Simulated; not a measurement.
Consider the substitution at a C–N bond: `C=NC(C)(N)F` + H–F → `C=NC(C)(F)F` + NH₃.

Isolated molecules relaxed with PBE0-D4/def2-TZVP; ΔE leaves out vibrations. CCSD(T)/CBS is the MP2 limit (def2-TZVPP, def2-QZVPP) plus CCSD(T) − MP2 in def2-TZVPP, frozen cores. This one scheme is used for every species. DFT in def2-TZVPP. One conformer a species, not always the lowest.

`C=NC(C)(N)F`:

```xyz
13

C    -0.647   -1.905    0.423
N    -0.746   -0.651    0.486
C     0.318    0.185   -0.013
C    -0.208    1.046   -1.138
N     0.883    0.985    1.030
F     1.362   -0.586   -0.519
H     0.209   -2.423   -0.016
H    -1.458   -2.510    0.828
H     0.589    1.704   -1.485
H    -1.054    1.641   -0.792
H    -0.542    0.412   -1.958
H     0.220    1.695    1.313
H     1.076    0.407    1.841
```

H–F:

Cartesian coordinates in Å:
```
F -0.422 -0.039 -0.178
H 0.422 0.039 0.178
```

`C=NC(C)(F)F`:

Cartesian coordinates in Å:
```
C -0.774 -1.727 0.286
N -0.964 -0.483 0.287
C 0.148 0.392 0.465
C 0.418 1.214 -0.765
F 1.297 -0.263 0.829
F -0.148 1.202 1.513
H 0.206 -2.191 0.423
H -1.634 -2.379 0.143
H -0.484 1.757 -1.042
H 1.222 1.917 -0.551
H 0.712 0.561 -1.587
```

NH₃:

```xyz
4

N    -0.276   -0.057   -0.014
H     0.236   -0.786    0.468
H     0.135    0.035   -0.935
H    -0.095    0.808    0.480
```

```csv
level,ΔE (kcal/mol),difference from CCSD(T)/CBS
r2SCAN-D4,-2.7,-3.1
PBE0-D4,-1.0,-1.4
B2PLYP,-2.1,-2.5
PBE0,-1.9,-2.3
HF/def2-TZVPP,-5.1,-5.5
MP2/def2-TZVPP,1.4,1.0
CCSD/def2-TZVPP,-0.8,-1.2
MP2/def2-QZVPP,1.8,1.4
SCS-MP2/def2-QZVPP,0.4,0.0
HF/CBS(def2),-5.1,-5.5
CCSD(T)/CBS,0.4,0
```

Largest T1 diagnostic among the species: 0.012.

The D4 term adds +1.7 kcal/mol with B3LYP and +0.9 kcal/mol with PBE0; it sums over pairs of atoms, weighted by their polarisabilities, and B3LYP, whose exchange is more repulsive, gets the larger term. In def2-TZVPP, CCSD(T) changes the Hartree–Fock value by +4.7 kcal/mol (the triples alone add +0.5 kcal/mol) and MP2 changes it by +6.5 kcal/mol.

B3LYP here is the variant with VWN-RPA as its local correlation; programs differ in this.

CCSD(T)/CBS has its own doubt, a few kJ/mol and more with outer-core shells, so smaller differences from it don't rank the levels.

Wall times of runs on species here (2 to 13 atoms): PBE0-D4/def2-TZVPP single point (4 runs), 0.15 to 3.8 s each on 2 to 4 threads; r2SCAN-D4/def2-TZVPP single point (4 runs), 0.5 to 6 s each on 2 to 4 threads; PBE0-D4/def2-TZVP vibrational analysis (2 runs), 1.2 to 7.5 s each on 2 threads; PBE0-D4/def2-TZVP relaxation (4 runs), 0.76 to 66 s each on 2 to 4 threads; MP2/def2-QZVPP single point (2 runs), 24 to 43 s each on 4 threads; CCSD(T)/def2-TZVPP single point (4 runs), 0.25 s to 7.3 min each on 2 to 4 threads. They ran on various AMD EPYC, Arm Neoverse and Intel Xeon processors (where recorded). Some hosts were shared with other jobs. The program was a development build.
